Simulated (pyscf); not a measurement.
A first-order saddle from PySCF, ωB97X-D3(BJ)/def2-SVP:

```xyz
9

Sb    -2.7933     0.0025     0.3105
S     -0.1535     0.1396     1.0886
Sb     0.6726    -0.3997    -1.1314
H     -3.1654     0.4462    -1.3109
H     -2.1944    -1.4998    -0.3124
H      0.5763    -2.0860    -0.8867
H      2.3195    -0.3881    -0.6706
H     -1.8779     1.8116     0.1570
H     -0.9931     1.4068     0.5448
```
Charge 0, spin multiplicity 1.

Surface: singlet, charge 0. Lowest wavenumbers (cm⁻¹): 1774i, 56, 114, 138, 230.

Problem. Name the species on either side of this saddle.

Solution. H₂Sb–S–SbH₂ + H₂ <-> SbH₃ + HS–SbH₂, a four-centre exchange read from left to right: S–Sb, H–H broken and H–Sb, H–S formed. At ωB97M-D3(BJ)/def2-TZVP it lies +52.3 kcal/mol from the left side and +47.6 kcal/mol from the right (each side as separated species at their lowest minima found). On the product side the descent ends in a complex, 5.1 kcal/mol under the separated species and 47.7 kcal/mol under the saddle at ωB97X-D3(BJ)/def2-TZVP. At ωB97X-D3(BJ)/def2-TZVP the barrier from the zero used here is 54.3 kcal/mol. This is the saddle that the search found; another between the same sides may lie lower. Elements past Kr carry the def2 core potentials, without spin-orbit coupling.
